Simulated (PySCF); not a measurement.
Isomers of C5H7N, one GFN2-xTB conformer each. Single-point energies are computed at PBE0/pcSseg-1 (PySCF, gas phase, no added dispersion term), electronic only.

**Question.** Rank them by PBE0/pcSseg-1 energy, lowest first (kcal/mol).
A. `[H]/[N:2]=[CH:3]/[C@:4]12[CH2:5][C@H:6]1[CH2:7]2` with N2–C3–C4–C5 176°
B. `[H]/[N:2]=[CH:3]\[C@:4]12[CH2:5][C@H:6]1[CH2:7]2` with N2–C3–C4–C5 -179°

**Answer.** A (0.0), B (0.2).

Neighbours under 2.5 kcal/mol apart ([H]/N=C/[C@]12C[C@H]1C2 and [H]/N=C\[C@]12C[C@H]1C2) can change places with a better method, another conformer or zero-point energy. [H]/N=C/[C@]12C[C@H]1C2 and [H]/N=C\[C@]12C[C@H]1C2 are stereoisomers, 0.2 kcal/mol apart in the conformers taken. GFN2-xTB itself gives, in the same order: 1.0, 0.0. GFN2-xTB puts [H]/N=C\[C@]12C[C@H]1C2 lowest instead.

**Question.** Which frontier levels, dipoles and rotational constants go with these structures?

**Answer.** 
```json
{"SMILES": "[H]/N=C/[C@]12C[C@H]1C2", "HOMO (eV, PBE0/pcSseg-1)": "-6.91", "LUMO (eV)": "-0.26", "dipole (D)": "1.98", "A, B, C (MHz)": "8262, 2983, 2493"}
{"SMILES": "[H]/N=C\\[C@]12C[C@H]1C2", "HOMO (eV, PBE0/pcSseg-1)": "-7.15", "LUMO (eV)": "-0.27", "dipole (D)": "2.63", "A, B, C (MHz)": "8208, 2934, 2453"}
```

**Question.** As an exercise, what shares would exp(−E/RT) give at 298.15 K from these electronic energies alone (no entropy, no degeneracies)?

**Answer.** RT = 0.592 kcal/mol: [H]/N=C/[C@]12C[C@H]1C2 60.1 %, [H]/N=C\[C@]12C[C@H]1C2 39.9 %.

Time and hardware: two timed runs behind this (PBE0/pcSseg-1 NMR shielding; inputs of 13 atoms) needed 12 s of wall time each, on one thread (processor not recorded).
